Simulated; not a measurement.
We consider fluorite CdF2, described by PBE (PAW).

Run with plane-wave cutoff 500 eV, 12×12×1 k mesh (along the axes of the cell as run), gaussian smearing 0.02 eV, scalar-relativistic PAW data made under PBE.

Task: Give the computed surface energy of the (111) face and ionisation potential of the slab.

Result: 
* **surface energy of the (111) face**: 0.32 J/m²
* **ionisation potential of the slab**: 8.28 eV

The slab of 18 atoms is relaxed and unreconstructed.

The computed numbers hold no vibrational or temperature effects.

It cost roughly 2.8 core-minutes of CPU time.
